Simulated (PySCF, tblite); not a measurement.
# C₂H₂S: tautomers, NMR shifts, electronic excitations

Wanted: tautomers, NMR shifts, electronic excitations for C₂H₂S (`C=C=S`).

Computed with tblite 0.8.0 and PySCF 2.14.0 and routines of our own; the level stands in each step. Atoms count from 0.

### 1 The system as given

5 atoms, charge 0, multiplicity 1; geometry from: start built from the parent or by distance geometry.

### 2 Optimising the geometry with GFN2-xTB

What the job is given:

```
{"job": {"kind": "relax", "xc": "GFN2-xTB", "basis": "xTB"}, "charge": 0, "multiplicity": 1}
C     -0.630100     0.024600     0.027000
C      0.662800    -0.015000    -0.057600
S      2.294700    -0.070200    -0.106800
H     -1.155600     0.993800     0.107400
H     -1.154600    -0.927600    -0.004400
```

The run is started by

```bash
> OMP_NUM_THREADS=1 python redox_run.py task.json out
```

The driver reads the jobs from task.json and runs them one after another.

The log of the run:

```text
step      E/eV     max force
  0    -230.52836    3.226
  1    -230.62884    2.805
  2    -230.68632    0.577
  3    -230.69508    0.292
  4    -230.69855    0.165
  5    -230.69940    0.151
  6    -230.70143    0.051
  7    -230.70150    0.047
  8    -230.70161    0.034
  9    -230.70171    0.042
 10    -230.70181    0.040
 11    -230.70186    0.030
 12    -230.70190    0.028
 13    -230.70196    0.033
 14    -230.70201    0.025
 15    -230.70203    0.014
 16    -230.70204    0.013
 17    -230.70204    0.011
 18    -230.70205    0.014
 19    -230.70206    0.010
 20    -230.70207    0.004
```

Step by step:

| step | energy from step 0 (eV) | largest force (eV/Å) |
| --- | --- | --- |
| 0 | 0.0000 | 3.2262 |
| 1 | -0.1005 | 2.8052 |
| 2 | -0.1580 | 0.5766 |
| 3 | -0.1667 | 0.2925 |
| 4 | -0.1702 | 0.1650 |
| 5 | -0.1710 | 0.1513 |
| 6 | -0.1731 | 0.0506 |
| 7 | -0.1731 | 0.0467 |
| 8 | -0.1732 | 0.0341 |
| 9 | -0.1733 | 0.0425 |
| 10 | -0.1735 | 0.0404 |
| 11 | -0.1735 | 0.0301 |
| 12 | -0.1735 | 0.0276 |
| 13 | -0.1736 | 0.0333 |
| 14 | -0.1737 | 0.0249 |
| 15 | -0.1737 | 0.0137 |
| 16 | -0.1737 | 0.0131 |
| 17 | -0.1737 | 0.0110 |
| 18 | -0.1737 | 0.0136 |
| 19 | -0.1737 | 0.0103 |
| 20 | -0.1737 | 0.0036 |

Close pairs (by a distance rule), those that changed most:

| bond | before (Å) | after (Å) | change (Å) |
| --- | --- | --- | --- |
| C1–S2 | 1.634 | 1.556 | -0.077 |
| C0–H3 | 1.105 | 1.076 | -0.029 |
| C0–H4 | 1.088 | 1.076 | -0.011 |
| C0–C1 | 1.296 | 1.293 | -0.003 |

The end geometry stands in the next job.

### 3 Infrared spectrum with GFN2-xTB

What the job is given:

```
{"job": {"kind": "ir", "xc": "GFN2-xTB", "basis": "xTB"}, "charge": 0, "multiplicity": 1}
C     -0.598573     0.015845     0.022033
C      0.692613    -0.015607    -0.039858
S      2.246776    -0.053592    -0.113756
H     -1.137112     0.944344     0.100426
H     -1.186460    -0.885286    -0.003216
```

The log of the run:

```text
mode    cm-1     km/mol
  1     289.0      0.31
  2     327.9      2.75
  3     712.6     70.00
  4     857.2     16.01
  5     899.1      4.97
  6    1310.3     12.68
  7    1907.9    442.69
  8    3088.8      6.83
  9    3100.8      0.43
ZPE 74.728  H(298)-E 87.420  G(298)-E 11.110 kJ/mol  S 255.94 J/(mol K)
```

The strongest bands and the atoms that carry them (share of the mass-weighted mode):

| cm⁻¹ | km/mol | atoms |
| --- | --- | --- |
| 328 | 2.8 | C1 76 %, C0 15 % |
| 713 | 70.0 | H3 40 %, H4 40 %, C0 19 % |
| 857 | 16.0 | H3 31 %, H4 31 %, C0 22 %, C1 16 % |
| 899 | 5.0 | S2 41 %, C0 38 % |
| 1310 | 12.7 | H4 43 %, H3 43 % |
| 1908 | 442.7 | C1 69 %, C0 27 % |
| 3089 | 6.8 | H4 48 %, H3 47 % |
| 3101 | 0.4 | H3 45 %, H4 45 % |

### 4 Optimising the geometry at PBE0-D3(BJ)/def2-SVP

What the job is given:

```
{"job": {"xc": "PBE0", "basis": "def2-SVP", "d3": "d3bj", "grid": 1, "kind": "geom"}, "charge": 0, "multiplicity": 1}
C     -0.598573     0.015845     0.022033
C      0.692613    -0.015607    -0.039858
S      2.246776    -0.053592    -0.113756
H     -1.137112     0.944344     0.100426
H     -1.186460    -0.885286    -0.003216
```

The log of the run:

```text
step   0  E = -475.13720926  max force = 0.019992
step   1  E = -475.13813373  max force = 0.001249
step   2  E = -475.13813509  max force = 0.000087
optimisation converged
```

Wall time 2.3 s (1 thread of Arm Neoverse V1, shared host).

The steps of the relaxation:

| step | energy from step 0 (eV) | largest force component (eV/Å) |
| --- | --- | --- |
| 0 | 0.0000 | 1.0280 |
| 1 | -0.0252 | 0.0642 |
| 2 | -0.0252 | 0.0045 |

Close pairs (by a distance rule), those that changed most:

| bond | before (Å) | after (Å) | change (Å) |
| --- | --- | --- | --- |
| C0–C1 | 1.293 | 1.311 | +0.018 |
| C0–H4 | 1.076 | 1.094 | +0.017 |
| C0–H3 | 1.076 | 1.094 | +0.017 |
| C1–S2 | 1.556 | 1.559 | +0.003 |

The end geometry stands in the next job.

| at the end point | value |
| --- | --- |
| point group (found at 0.08 Å tolerance) | C2v |
| rotational constants (GHz, main isotopes) | 282.3, 5.647, 5.536 |
| dipole moment (D) | 1.08 |

### 5 Harmonic vibrations (C₂H₂S): PBE0-D3(BJ)/def2-SVP

What the job is given:

```
{"job": {"xc": "PBE0", "basis": "def2-SVP", "d3": "d3bj", "grid": 2, "kind": "hessian"}, "charge": 0, "multiplicity": 1}
C     -0.610180     0.016301     0.024037
C      0.699347    -0.015553    -0.040281
S      2.256176    -0.053562    -0.116570
H     -1.138922     0.970387     0.103151
H     -1.189625    -0.910914    -0.001218
```

The log of the run:

```text
coarse grid: 5040 points
cycle   1  E = -475.0750780389  dE =  3.052e-01  |g| = 2.414e-01  |ddm| = 2.506e+00
cycle   2  E = -475.0626421354  dE =  1.244e-02  |g| = 3.362e-01  |ddm| = 5.006e-01
cycle   3  E = -475.0899060144  dE = -2.726e-02  |g| = 5.577e-02  |ddm| = 3.007e-01
cycle   4  E = -475.0907965003  dE = -8.905e-04  |g| = 1.397e-02  |ddm| = 7.008e-02
cycle   5  E = -475.0908003761  dE = -3.876e-06  |g| = 1.255e-02  |ddm| = 2.628e-02
cycle   6  E = -475.0908549443  dE = -5.457e-05  |g| = 6.883e-04  |ddm| = 1.503e-02
cycle   7  E = -475.0908550976  dE = -1.533e-07  |g| = 1.309e-04  |ddm| = 9.498e-04
final grid: 44912 points
cycle   8  E = -475.1381277598  dE =  3.756e-06  |g| = 7.807e-03  |ddm| = 1.888e-02
cycle   9  E = -475.1380638440  dE =  6.392e-05  |g| = 1.613e-02  |ddm| = 2.409e-02
cycle  10  E = -475.1381455582  dE = -8.171e-05  |g| = 6.424e-04  |ddm| = 1.756e-02
cycle  11  E = -475.1381456866  dE = -1.284e-07  |g| = 1.943e-04  |ddm| = 8.691e-04
cycle  12  E = -475.1381456972  dE = -1.056e-08  |g| = 4.771e-05  |ddm| = 2.406e-04
cycle  13  E = -475.1381456979  dE = -6.883e-10  |g| = 4.812e-06  |ddm| = 6.087e-05
cycle  14  E = -475.1381456979  dE = -7.731e-12  |g| = 1.636e-06  |ddm| = 8.317e-06
converged SCF energy = -475.1381456979

mode    cm-1
  1     358.3
  2     436.6
  3     707.0
  4     883.0
  5     902.3
  6    1338.4
  7    1874.1
  8    3170.8
  9    3270.6
ZPE 77.405  H(298)-E 89.576  G(298)-E 14.166 kJ/mol  S 252.93 J/(mol K)
```

Run time: 12 s. Hardware: 1 thread of Arm Neoverse V1, shared host; peak memory 0.73 GiB.

Zero-point energy 77.41 kJ/mol (xTB gave 74.73).

### 6 Single point (C2H2S): wB97X-D3(BJ)/def2-TZVP

Geometry: PBE0-D3(BJ)/def2-SVP.

What the job is given:

```
{"job": {"kind": "sp", "xc": "wB97X", "basis": "def2-TZVP", "d3": "d3bj", "grid": 2}, "charge": 0, "multiplicity": 1}
C     -0.610180     0.016301     0.024037
C      0.699347    -0.015553    -0.040281
S      2.256176    -0.053562    -0.116570
H     -1.138922     0.970387     0.103151
H     -1.189625    -0.910914    -0.001218
```

The log of the run:

```text
coarse grid: 5040 points
cycle   1  E = -475.6034442369  dE =  3.666e-01  |g| = 3.190e-01  |ddm| = 1.844e+00
cycle   2  E = -475.6028665937  dE =  5.776e-04  |g| = 3.785e-01  |ddm| = 4.717e-01
cycle   3  E = -475.6362490794  dE = -3.338e-02  |g| = 3.106e-02  |ddm| = 2.275e-01
cycle   4  E = -475.6366774745  dE = -4.284e-04  |g| = 1.375e-02  |ddm| = 4.483e-02
cycle   5  E = -475.6367920807  dE = -1.146e-04  |g| = 7.636e-03  |ddm| = 2.274e-02
cycle   6  E = -475.6368237901  dE = -3.171e-05  |g| = 2.763e-03  |ddm| = 9.292e-03
cycle   7  E = -475.6368340340  dE = -1.024e-05  |g| = 9.302e-04  |ddm| = 8.101e-03
cycle   8  E = -475.6368348193  dE = -7.853e-07  |g| = 2.101e-04  |ddm| = 2.292e-03
final grid: 44912 points
cycle   9  E = -475.6343972265  dE = -1.387e-05  |g| = 2.503e-03  |ddm| = 3.486e-02
cycle  10  E = -475.6343969970  dE =  2.295e-07  |g| = 2.694e-03  |ddm| = 3.569e-03
cycle  11  E = -475.6343987268  dE = -1.730e-06  |g| = 1.774e-04  |ddm| = 1.976e-03
cycle  12  E = -475.6343987349  dE = -8.036e-09  |g| = 1.161e-04  |ddm| = 2.842e-04
cycle  13  E = -475.6343987382  dE = -3.340e-09  |g| = 2.704e-05  |ddm| = 1.002e-04
converged SCF energy = -475.6343987382
```

Run time: 1.7 s. Hardware: 1 thread of Arm Neoverse V1, shared host.

### 7 Single point (C₂H₂S): wB97X-D3(BJ)/def2-TZVP in cyclohexane

Geometry: PBE0-D3(BJ)/def2-SVP.

What the job is given:

```
{"job": {"kind": "sp", "xc": "wB97X", "basis": "def2-TZVP", "d3": "d3bj", "grid": 2, "solvent": "cyclohexane"}, "charge": 0, "multiplicity": 1}
C     -0.610180     0.016301     0.024037
C      0.699347    -0.015553    -0.040281
S      2.256176    -0.053562    -0.116570
H     -1.138922     0.970387     0.103151
H     -1.189625    -0.910914    -0.001218
```

The log of the run:

```text
final grid: 44912 points
cycle   1  E = -475.6356333784  dE = -6.212e-05  |g| = 4.772e-03  |ddm| = 3.561e-02
cycle   2  E = -475.6356391884  dE = -5.810e-06  |g| = 3.579e-03  |ddm| = 1.322e-02
cycle   3  E = -475.6356425935  dE = -3.405e-06  |g| = 7.955e-04  |ddm| = 3.600e-03
cycle   4  E = -475.6356429580  dE = -3.645e-07  |g| = 2.322e-04  |ddm| = 3.066e-03
cycle   5  E = -475.6356429876  dE = -2.957e-08  |g| = 8.408e-05  |ddm| = 8.368e-04
cycle   6  E = -475.6356429906  dE = -2.982e-09  |g| = 3.993e-05  |ddm| = 2.484e-04
converged SCF energy = -475.6356429906
```

Run time: 1.4 s. Hardware: 1 thread of Arm Neoverse V1, shared host.

### 8 Single point (C₂H₂S): wB97X-D3(BJ)/def2-TZVP in ethanol

Geometry: PBE0-D3(BJ)/def2-SVP.

What the job is given:

```
{"job": {"kind": "sp", "xc": "wB97X", "basis": "def2-TZVP", "d3": "d3bj", "grid": 2, "solvent": "ethanol"}, "charge": 0, "multiplicity": 1}
C     -0.610180     0.016301     0.024037
C      0.699347    -0.015553    -0.040281
S      2.256176    -0.053562    -0.116570
H     -1.138922     0.970387     0.103151
H     -1.189625    -0.910914    -0.001218
```

The log of the run:

```text
final grid: 44912 points
cycle   1  E = -475.6374800368  dE = -3.348e-04  |g| = 9.870e-03  |ddm| = 8.275e-02
cycle   2  E = -475.6375259430  dE = -4.591e-05  |g| = 5.918e-03  |ddm| = 3.110e-02
cycle   3  E = -475.6375383685  dE = -1.243e-05  |g| = 2.546e-03  |ddm| = 9.080e-03
cycle   4  E = -475.6375428146  dE = -4.446e-06  |g| = 6.968e-04  |ddm| = 9.867e-03
cycle   5  E = -475.6375430990  dE = -2.843e-07  |g| = 2.733e-04  |ddm| = 2.324e-03
cycle   6  E = -475.6375431408  dE = -4.185e-08  |g| = 1.151e-04  |ddm| = 9.101e-04
cycle   7  E = -475.6375431480  dE = -7.177e-09  |g| = 3.535e-05  |ddm| = 4.304e-04
converged SCF energy = -475.6375431480
```

It took 1.6 s on 1 thread of Arm Neoverse V1, shared host.

### 9 Single point (C₂H₂S): wB97X-D3(BJ)/def2-TZVP in acetonitrile

Geometry: PBE0-D3(BJ)/def2-SVP.

What the job is given:

```
{"job": {"kind": "sp", "xc": "wB97X", "basis": "def2-TZVP", "d3": "d3bj", "grid": 2, "solvent": "acetonitrile"}, "charge": 0, "multiplicity": 1}
C     -0.610180     0.016301     0.024037
C      0.699347    -0.015553    -0.040281
S      2.256176    -0.053562    -0.116570
H     -1.138922     0.970387     0.103151
H     -1.189625    -0.910914    -0.001218
```

The log of the run:

```text
final grid: 44912 points
cycle   1  E = -475.6375454177  dE = -3.473e-04  |g| = 1.003e-02  |ddm| = 8.432e-02
cycle   2  E = -475.6375935949  dE = -4.818e-05  |g| = 5.982e-03  |ddm| = 3.174e-02
cycle   3  E = -475.6376064884  dE = -1.289e-05  |g| = 2.618e-03  |ddm| = 9.311e-03
cycle   4  E = -475.6376112191  dE = -4.731e-06  |g| = 7.180e-04  |ddm| = 1.015e-02
cycle   5  E = -475.6376115224  dE = -3.034e-07  |g| = 2.824e-04  |ddm| = 2.389e-03
cycle   6  E = -475.6376115677  dE = -4.532e-08  |g| = 1.189e-04  |ddm| = 9.481e-04
cycle   7  E = -475.6376115755  dE = -7.742e-09  |g| = 3.607e-05  |ddm| = 4.498e-04
converged SCF energy = -475.6376115755
```

Wall time 1.6 s (1 thread of Arm Neoverse V1, shared host).

### 10 Relaxing the molecule with GFN2-xTB

This step treats C2H2S, `C#CS`.

What the job is given:

```
{"job": {"kind": "relax", "xc": "GFN2-xTB", "basis": "xTB"}, "charge": 0, "multiplicity": 1}
C     -1.287700    -0.072900    -0.311100
C     -0.125600    -0.214700    -0.142800
S      1.636900    -0.446800     0.168300
H     -2.354700     0.070100    -0.489200
H      2.148300     0.670000     0.869300
```

The log of the run:

```text
step      E/eV     max force
  0    -229.67763    4.008
  1    -229.54210    7.873
  2    -229.82587    1.615
  3    -229.89396    1.201
  4    -229.97593    1.459
  5    -230.02248    0.989
  6    -230.04824    0.658
  7    -230.06018    0.318
  8    -230.06225    0.169
  9    -230.06353    0.187
 10    -230.06548    0.239
 11    -230.06914    0.349
 12    -230.07370    0.346
 13    -230.07686    0.182
 14    -230.07777    0.065
 15    -230.07790    0.052
 16    -230.07804    0.046
 17    -230.07816    0.046
 18    -230.07832    0.042
 19    -230.07839    0.020
 20    -230.07841    0.004
```

Along the way: (the energy doesn't fall at every step)

| step | energy from step 0 (eV) | largest force (eV/Å) |
| --- | --- | --- |
| 0 | 0.0000 | 4.0082 |
| 1 | 0.1355 | 7.8728 |
| 2 | -0.1482 | 1.6155 |
| 3 | -0.2163 | 1.2009 |
| 4 | -0.2983 | 1.4590 |
| 5 | -0.3449 | 0.9890 |
| 6 | -0.3706 | 0.6575 |
| 7 | -0.3826 | 0.3182 |
| 8 | -0.3846 | 0.1693 |
| 9 | -0.3859 | 0.1872 |
| 10 | -0.3879 | 0.2392 |
| 11 | -0.3915 | 0.3491 |
| 12 | -0.3961 | 0.3456 |
| 13 | -0.3992 | 0.1818 |
| 14 | -0.4001 | 0.0649 |
| 15 | -0.4003 | 0.0518 |
| 16 | -0.4004 | 0.0457 |
| 17 | -0.4005 | 0.0456 |
| 18 | -0.4007 | 0.0423 |
| 19 | -0.4008 | 0.0199 |
| 20 | -0.4008 | 0.0037 |

Distances of close pairs at the start and the end, largest changes first:

| bond | before (Å) | after (Å) | change (Å) |
| --- | --- | --- | --- |
| C1–S2 | 1.805 | 1.694 | -0.110 |
| S2–H4 | 1.414 | 1.337 | -0.077 |
| C0–H3 | 1.091 | 1.049 | -0.043 |
| C0–C1 | 1.183 | 1.200 | +0.017 |

The end geometry stands in the next job.

### 11 Infrared spectrum with GFN2-xTB

What the job is given:

```
{"job": {"kind": "ir", "xc": "GFN2-xTB", "basis": "xTB"}, "charge": 0, "multiplicity": 1}
C     -1.202907    -0.057810    -0.291911
C     -0.028196    -0.196720    -0.091087
S      1.624665    -0.491780     0.135766
H     -2.228052     0.098955    -0.447171
H      1.851735     0.653061     0.788893
```

The log of the run:

```text
mode    cm-1     km/mol
  1     249.5      2.01
  2     254.0      0.57
  3     579.2     23.73
  4     641.6     15.16
  5     712.4      1.45
  6     874.6     15.03
  7    2218.1     31.14
  8    2370.0    130.86
  9    3394.8     18.54
ZPE 67.554  H(298)-E 81.266  G(298)-E 1.422 kJ/mol  S 267.80 J/(mol K)
```

Which atoms move in the most intense modes:

| cm⁻¹ | km/mol | atoms |
| --- | --- | --- |
| 250 | 2.0 | C1 67 %, C0 21 % |
| 579 | 23.7 | H3 89 % |
| 642 | 15.2 | H3 83 %, C0 12 % |
| 712 | 1.4 | S2 42 %, C0 32 %, C1 22 % |
| 875 | 15.0 | H4 86 % |
| 2218 | 31.1 | C1 56 %, C0 34 % |
| 2370 | 130.9 | H4 96 % |
| 3395 | 18.5 | H3 87 %, C0 13 % |

### 12 Geometry optimisation at PBE0-D3(BJ)/def2-SVP

This step treats C₂H₂S, `C#CS`.

What the job is given:

```
{"job": {"xc": "PBE0", "basis": "def2-SVP", "d3": "d3bj", "grid": 1, "kind": "geom"}, "charge": 0, "multiplicity": 1}
C     -1.202907    -0.057810    -0.291911
C     -0.028196    -0.196720    -0.091087
S      1.624665    -0.491780     0.135766
H     -2.228052     0.098955    -0.447171
H      1.851735     0.653061     0.788893
```

The log of the run:

```text
step   0  E = -475.10385080  max force = 0.030015
step   1  E = -475.10499802  max force = 0.003143
step   2  E = -475.10503777  max force = 0.000716
step   3  E = -475.10503978  max force = 0.000178
optimisation converged
```

Wall time 2.8 s (1 thread of Arm Neoverse V1, shared host).

Along the way:

| step | energy from step 0 (eV) | largest force component (eV/Å) |
| --- | --- | --- |
| 0 | 0.0000 | 1.5434 |
| 1 | -0.0312 | 0.1616 |
| 2 | -0.0323 | 0.0368 |
| 3 | -0.0324 | 0.0092 |

Distances of close pairs at the start and the end, largest changes first:

| bond | before (Å) | after (Å) | change (Å) |
| --- | --- | --- | --- |
| C0–H3 | 1.049 | 1.074 | +0.026 |
| S2–H4 | 1.337 | 1.354 | +0.016 |
| C0–C1 | 1.200 | 1.214 | +0.014 |
| C1–S2 | 1.694 | 1.689 | -0.005 |

The end geometry stands in the next job.

| at the end point | value |
| --- | --- |
| point group (found at 0.08 Å tolerance) | Cs |
| rotational constants (GHz, main isotopes) | 287.9, 5.527, 5.423 |
| dipole moment (D) | 1.01 |

### 13 Harmonic vibrations (C₂H₂S, C#CS): PBE0-D3(BJ)/def2-SVP

What the job is given:

```
{"job": {"xc": "PBE0", "basis": "def2-SVP", "d3": "d3bj", "grid": 2, "kind": "hessian"}, "charge": 0, "multiplicity": 1}
C     -1.215810    -0.048169    -0.288140
C     -0.026448    -0.188658    -0.088383
S      1.620649    -0.493061     0.131016
H     -2.267510     0.085411    -0.461086
H      1.905997     0.648998     0.799105
```

The log of the run:

```text
coarse grid: 5040 points
cycle   1  E = -475.0332616602  dE =  3.132e-01  |g| = 2.827e-01  |ddm| = 2.538e+00
cycle   2  E = -475.0284680666  dE =  4.794e-03  |g| = 3.053e-01  |ddm| = 6.348e-01
cycle   3  E = -475.0522025319  dE = -2.373e-02  |g| = 1.202e-01  |ddm| = 3.714e-01
cycle   4  E = -475.0559534709  dE = -3.751e-03  |g| = 2.926e-02  |ddm| = 1.180e-01
cycle   5  E = -475.0561694796  dE = -2.160e-04  |g| = 6.293e-03  |ddm| = 3.229e-02
cycle   6  E = -475.0561819458  dE = -1.247e-05  |g| = 1.027e-03  |ddm| = 1.201e-02
cycle   7  E = -475.0561822373  dE = -2.915e-07  |g| = 2.192e-04  |ddm| = 1.541e-03
final grid: 44912 points
cycle   8  E = -475.1050442516  dE = -7.687e-06  |g| = 4.414e-03  |ddm| = 1.881e-02
cycle   9  E = -475.1050418616  dE =  2.390e-06  |g| = 5.116e-03  |ddm| = 1.139e-02
cycle  10  E = -475.1050497767  dE = -7.915e-06  |g| = 6.831e-04  |ddm| = 6.525e-03
cycle  11  E = -475.1050498900  dE = -1.133e-07  |g| = 2.505e-04  |ddm| = 7.187e-04
cycle  12  E = -475.1050499057  dE = -1.568e-08  |g| = 3.333e-05  |ddm| = 2.607e-04
cycle  13  E = -475.1050499061  dE = -3.370e-10  |g| = 5.899e-06  |ddm| = 4.886e-05
cycle  14  E = -475.1050499061  dE = -1.421e-11  |g| = 1.436e-06  |ddm| = 9.337e-06
converged SCF energy = -475.1050499061

mode    cm-1
  1     309.8
  2     378.3
  3     607.8
  4     737.7
  5     748.3
  6     961.6
  7    2182.8
  8    2683.0
  9    3490.1
ZPE 72.371  H(298)-E 85.256  G(298)-E 6.979 kJ/mol  S 262.54 J/(mol K)
```

Run time: 12 s. Hardware: 1 thread of Arm Neoverse V1, shared host; peak memory 0.8 GiB.

Zero-point energy 72.37 kJ/mol (xTB gave 67.55).

### 14 Single point (C2H2S, C#CS): wB97X-D3(BJ)/def2-TZVP

Geometry: PBE0-D3(BJ)/def2-SVP.

What the job is given:

```
{"job": {"kind": "sp", "xc": "wB97X", "basis": "def2-TZVP", "d3": "d3bj", "grid": 2}, "charge": 0, "multiplicity": 1}
C     -1.215810    -0.048169    -0.288140
C     -0.026448    -0.188658    -0.088383
S      1.620649    -0.493061     0.131016
H     -2.267510     0.085411    -0.461086
H      1.905997     0.648998     0.799105
```

The log of the run:

```text
coarse grid: 5040 points
cycle   1  E = -475.5847149468  dE =  3.364e-01  |g| = 2.816e-01  |ddm| = 2.102e+00
cycle   2  E = -475.6010973395  dE = -1.638e-02  |g| = 1.860e-01  |ddm| = 4.150e-01
cycle   3  E = -475.6080024654  dE = -6.905e-03  |g| = 7.430e-02  |ddm| = 1.691e-01
cycle   4  E = -475.6093431959  dE = -1.341e-03  |g| = 2.018e-02  |ddm| = 6.631e-02
cycle   5  E = -475.6094605172  dE = -1.173e-04  |g| = 4.625e-03  |ddm| = 3.948e-02
cycle   6  E = -475.6094697531  dE = -9.236e-06  |g| = 1.456e-03  |ddm| = 1.572e-02
final grid: 44912 points
cycle   7  E = -475.6084336634  dE = -1.564e-05  |g| = 2.509e-03  |ddm| = 5.016e-02
cycle   8  E = -475.6084345703  dE = -9.069e-07  |g| = 1.765e-03  |ddm| = 4.179e-03
cycle   9  E = -475.6084351998  dE = -6.296e-07  |g| = 1.822e-04  |ddm| = 1.980e-03
cycle  10  E = -475.6084352351  dE = -3.525e-08  |g| = 1.064e-04  |ddm| = 4.831e-04
cycle  11  E = -475.6084352434  dE = -8.279e-09  |g| = 6.341e-05  |ddm| = 2.224e-04
converged SCF energy = -475.6084352434
```

It took 1.5 s on 1 thread of Arm Neoverse V1, shared host.

### 15 Single point (C₂H₂S, C#CS): wB97X-D3(BJ)/def2-TZVP in cyclohexane

Geometry: PBE0-D3(BJ)/def2-SVP.

What the job is given:

```
{"job": {"kind": "sp", "xc": "wB97X", "basis": "def2-TZVP", "d3": "d3bj", "grid": 2, "solvent": "cyclohexane"}, "charge": 0, "multiplicity": 1}
C     -1.215810    -0.048169    -0.288140
C     -0.026448    -0.188658    -0.088383
S      1.620649    -0.493061     0.131016
H     -2.267510     0.085411    -0.461086
H      1.905997     0.648998     0.799105
```

The log of the run:

```text
final grid: 44912 points
cycle   1  E = -475.6108177000  dE = -1.066e-04  |g| = 6.280e-03  |ddm| = 6.161e-02
cycle   2  E = -475.6108268147  dE = -9.115e-06  |g| = 4.528e-03  |ddm| = 1.819e-02
cycle   3  E = -475.6108315795  dE = -4.765e-06  |g| = 1.347e-03  |ddm| = 4.958e-03
cycle   4  E = -475.6108320977  dE = -5.182e-07  |g| = 5.516e-04  |ddm| = 2.243e-03
cycle   5  E = -475.6108322156  dE = -1.180e-07  |g| = 1.109e-04  |ddm| = 1.446e-03
cycle   6  E = -475.6108322206  dE = -4.979e-09  |g| = 3.017e-05  |ddm| = 2.338e-04
converged SCF energy = -475.6108322206
```

Wall time 1.4 s (1 thread of Arm Neoverse V1, shared host).

### 16 Single point (C₂H₂S, C#CS): wB97X-D3(BJ)/def2-TZVP in ethanol

Geometry: PBE0-D3(BJ)/def2-SVP.

What the job is given:

```
{"job": {"kind": "sp", "xc": "wB97X", "basis": "def2-TZVP", "d3": "d3bj", "grid": 2, "solvent": "ethanol"}, "charge": 0, "multiplicity": 1}
C     -1.215810    -0.048169    -0.288140
C     -0.026448    -0.188658    -0.088383
S      1.620649    -0.493061     0.131016
H     -2.267510     0.085411    -0.461086
H      1.905997     0.648998     0.799105
```

The log of the run:

```text
final grid: 44912 points
cycle   1  E = -475.6144023712  dE = -6.293e-04  |g| = 1.382e-02  |ddm| = 1.429e-01
cycle   2  E = -475.6144638861  dE = -6.151e-05  |g| = 8.912e-03  |ddm| = 5.127e-02
cycle   3  E = -475.6144835762  dE = -1.969e-05  |g| = 3.257e-03  |ddm| = 1.096e-02
cycle   4  E = -475.6144873343  dE = -3.758e-06  |g| = 1.424e-03  |ddm| = 7.887e-03
cycle   5  E = -475.6144880991  dE = -7.648e-07  |g| = 2.533e-04  |ddm| = 3.894e-03
cycle   6  E = -475.6144881280  dE = -2.885e-08  |g| = 7.745e-05  |ddm| = 5.930e-04
cycle   7  E = -475.6144881341  dE = -6.129e-09  |g| = 2.751e-05  |ddm| = 2.862e-04
converged SCF energy = -475.6144881341
```

Run time: 1.5 s. Hardware: 1 thread of Arm Neoverse V1, shared host.

[end of part 1 of 2]
